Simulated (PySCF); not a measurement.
Ligand series Mo(CO)5L. All species are isolated molecules in the gas phase. One relaxed conformer stands for each flexible species; it need not be the lowest. Multiplicities are imposed; where one is given, others were not computed. Strings in code marks are SMILES.

Level of theory: B3LYP-D3(BJ)/def2-TZVP // BP86-D3(BJ)/def2-SVP (PySCF). B3LYP has the VWN-RPA correlation part, as in Gaussian. 

| species | HOMO (eV) | LUMO (eV) |
|---|---|---|
| L = H2O ([Mo(CO)5(H2O)]) | -6.37 | -2.75 |
| L = N2 ([Mo(CO)5(N2)]) | -6.98 | -2.47 |
| L = H2S | -6.50 | -2.39 |
| L = CNCH3 ([Mo(CO)5(CNCH3)]) | ? | -1.75 |
| ligand removed | -6.95 | -3.68 |
| free ligand NH3 (`N`) | ? | – |
| free ligand H2O (`O`) | -8.60 | – |
| free ligand CS | -8.70 | ? |
| free ligand C2H4 (`C=C`) | -7.60 | -0.24 |
| free ligand CH3CN | -9.12 | – |
| free ligand CNCH3 (`[C-]#[N+]C`) | ? | – |
| free ligand N(CH3)3 (`CN(C)C`) | -5.94 | – |

**Question.** Some entries are withheld; supply them.

**Answer.** 
- L = CNCH3 ([Mo(CO)5(CNCH3)]), HOMO (eV): -6.39
- free ligand NH3 (`N`), HOMO (eV): -7.52
- free ligand CS, LUMO (eV): -2.65
- free ligand CNCH3 (`[C-]#[N+]C`), HOMO (eV): -8.56
